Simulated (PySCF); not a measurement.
Isomers C$_{4}$H$_{7}$NO:

A. cyclopropanecarboxamide
B. SMILES C=C/N=C\CO
C. acetylethylenimine

Spectrum 1. ¹H NMR (500 MHz, computed): δ 5.07 (br, 1H), 4.54 (br, 1H), 0.98 (m, 2H), 0.88 (tt, J = 8.7, 5.0 Hz, 1H), 0.65 (m, 2H). ¹³C{¹H} NMR (computed): δ 174.9 (C), 15.5 (CH), 9.8 (CH2).

Spectrum 2. ¹H NMR (500 MHz, computed): δ 2.18 (m, 2H), 2.15 (m, 2H), 2.06 (s, 3H). ¹³C{¹H} NMR (computed): δ 174.9 (C), 25.4 (CH2), 25.3 (CH3), 24.2 (CH2).

Spectrum 3. ¹H NMR (500 MHz, computed): δ 7.77 (q, J = 3.0 Hz, 1H), 7.32 (ddq, J = 16.8, 10.7, 3.4 Hz, 1H), 4.70 (t, J = 3.3 Hz, 2H), 4.15 (dd, J = 10.7, 1.1 Hz, 1H), 4.09 (dd, J = 16.8, 1.1 Hz, 1H), 0.52 (br s, 1H). ¹³C{¹H} NMR (computed): δ 171.3 (CH), 150.3 (CH), 92.5 (CH2), 64.3 (CH2).

[PySCF 2.14.0 with density-fitted response routines: B3LYP/pcJ-1 coupling constants (spin–dipole term left out of most H,H and C,H couplings); GFN2-xTB structure; shieldings: GIAO PBE0/pcSseg-1; gas phase; fast rotation and ring inversion assumed for equivalent nuclei; non-relativistic Hamiltonian; a single conformation]

δ = σ(ref) − σ, references computed at the same level: ¹H (31.72 ppm) and ¹³C (186.93 ppm) vs TMS. Multiplet labels drop J under 1 Hz and among equivalent protons, and merge close values. Unscaled 3J(H,H) run several per cent high. Where no couplings were computed, multiplicities follow the n + 1 count of equivalent neighbours, and m marks all less simple cases (inequivalent or close neighbours, rings, F or P nearby). Acid and N–H amide carbonyl carbons lie up to 10 ppm further downfield in solution (hydrogen bonding). Shifts are as computed. Against solution values, carbons near 30 ppm lie about +3 ppm off and those near 130 ppm about +5 ppm. Of 1211 compounds with measured shifts, 218 miss one by over three times the rms of a fit or turn the order of signals round; such compounds aren't used in these exercises. Groups on amide-type nitrogens are kept apart (slow C–N rotation). OH and NH positions are gas-phase values without hydrogen bonding to other molecules.

Q: Match each spectrum to its structure.

A: 1–A, 2–C, 3–B.

- Spectrum 1 (A): 3 ¹³C signals; δC 174.9 is an amide carbonyl carbon; δC 15.5 is a three-membered-ring carbon.
- Spectrum 2 (C): 4 ¹³C signals; δC 174.9 is an amide carbonyl carbon; δC 25.4 is an aziridine ring carbon.
- Spectrum 3 (B): 4 ¹³C signals; δC 150.3 is an alkene CH; δC 64.3 is an sp3 CH2 bonded to O.

Wall time of the runs with 13 atoms in the input: PBE0/pcSseg-1 NMR shielding (3 runs), 12 to 28 s each; B3LYP/pcJ-1 indirect spin-spin coupling (2 runs), 32 to 55 s each. They ran on one thread of Arm Neoverse V1 (where recorded). This isn't a like-for-like benchmark. Some hosts were shared, so the times are rough.
